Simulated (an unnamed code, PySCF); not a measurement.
System: C2H2Cl4, charge 0, multiplicity 1. SMILES: C(C(Cl)Cl)(Cl)Cl
Geometry from a B3LYP-D3(BJ)/def2-TZVP (unnamed code) optimisation:
```
C
H 1 1.0846
C 1 1.5294 2 110.81
H 3 1.0846 1 110.81 2 180.00
Cl 3 1.7847 4 107.79 1 120.88
Cl 1 1.7847 2 107.79 3 -120.88
Cl 3 1.7847 4 107.79 1 -120.88
Cl 1 1.7847 2 107.79 3 120.88
```

PBE beside other levels, property by property. Cores are frozen in the correlated levels unless marked. UHF or UKS for open shells. Spin-orbit coupling is left out. Non-relativistic. CBS marks a two-point X^-3 extrapolation of the correlation energy; Hartree-Fock from the larger set. The bracket is a focal-point correction in the basis named. Rows marked 298 K are enthalpies with B3LYP-D3(BJ) harmonic zero-point and thermal terms from PySCF. Enthalpies of formation rest on the atoms' values in the G2/97 table (older ones for B and Si), with no core term in the frozen-core levels. The coupled-cluster column (unnamed code) is a level with limits of its own: RI-MP2/CBS(cc-pV(T+d)Z,cc-pV(Q+d)Z)+[CCSD(T)-MP2]/cc-pV(T+d)Z.

```json
[
 {"property": "C-C bond dissociation enthalpy, 298 K, to Cl[CH]Cl + Cl[CH]Cl (kcal/mol)", "PBE/def2-TZVPD (unnamed code)": "68.5", "PBE0/def2-TZVPD (unnamed code)": "69.7", "wB97M-V/def2-TZVPD (unnamed code)": "78.3", "CCSD(T)/cc-pV(D+d)Z (unnamed code)": "75.9", "coupled cluster": "81.0", "measured": "-"},
 {"property": "enthalpy of formation at 298 K by atomisation (kcal/mol)", "PBE/def2-TZVPD (unnamed code)": "-60.1", "PBE0/def2-TZVPD (unnamed code)": "-43.7", "wB97M-V/def2-TZVPD (unnamed code)": "-42.6", "CCSD(T)/cc-pV(D+d)Z (unnamed code)": "19.7", "coupled cluster": "-39.0", "measured": "-35.7"}
]
```

Measured values: CRC Handbook, as tabulated in the package chemicals; they hold spin-orbit effects, and any other conformers, which all levels lack, and core correlation, which the frozen-core levels lack. This is an older compilation, not checked against later work.

As the rows show:
- C-C bond dissociation enthalpy, 298 K, to Cl[CH]Cl + Cl[CH]Cl: PBE lies 12.5 kcal/mol below coupled cluster.
- enthalpy of formation at 298 K by atomisation: PBE lies 24.4 kcal/mol below the measured value.
